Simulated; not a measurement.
The input, for the program:

```yaml
crystal:
  periodic: [false, false, false]
  atoms:
    - {symbol: O, position_ang: [0.000000, 0.000000, 0.000000]}
    - {symbol: S, position_ang: [0.000000, 0.000000, 0.962086]}
basis:
  gaussian: {orbitals: 6-31G}
total_charge: 1
magnetization: {spin_polarized: true, initial_magnetization: 3}
correlation: {method: mp2, electrons: outside_noble_gas}
scf: {lower_state_search: full}
```

```sh
$ dft run in.yaml --threads 1 --pin off --events-out ev --progress --plain --max-ram 2393MiB
```

(1) How does this run end?

Answers

(1) Converged. The input was made wrong on purpose (coordinates in the wrong unit), so the run isn't a sound calculation of what was asked.
```
221 factors; integrals over basis functions are off by at most 6.9e-5 eV
mean field evaluation 1: about -12794.2053 eV, gradient 4.2e1 eV
mean field evaluation 2: about -12794.7606 eV, gradient 4.2e1 eV
mean field evaluation 4: about -12801.3451 eV, gradient 2.4e0 eV
mean field evaluation 8: about -12800.4237 eV, gradient 1.0e1 eV
mean field evaluation 16: about -12802.0546 eV, gradient 1.4e-3 eV
mean field evaluation 32: about -12801.1283 eV, gradient 1.7e0 eV
mean field evaluation 64: about -12797.8247 eV, gradient 2.4e-3 eV
mean field evaluation 96: about -12771.5491 eV, gradient 8.0e1 eV
mean field evaluation 128: about -12802.0546 eV, gradient 1.3e-6 eV
mean field -12802.05456669 eV, -470.4668277816 hartree, gradient 1.4e-6 eV, S^2 3.758816; 9 other end points of the search recorded, 0 dependent functions left out
6 core orbitals not correlated: weight in the atoms' cores, before any rotation towards them, 0.999 or more for the frozen orbitals, at most 0.001 for the correlated occupied ones
reference -12802.05456669 eV, -470.4668277816 hartree; 7, 4 occupied and 9, 12 virtual orbitals, 221 factors
second order -2.53024100 eV of doubles, -0.00000000 eV of singles
Total energy: -12804.58480769 eV, -470.5598124232 hartree
```

Cost: the MP2/6-31G run behind this (2 atoms in its input) took 0.24 s (wall time) on one thread of Arm Neoverse V1. The host was shared, and the program was a development build.
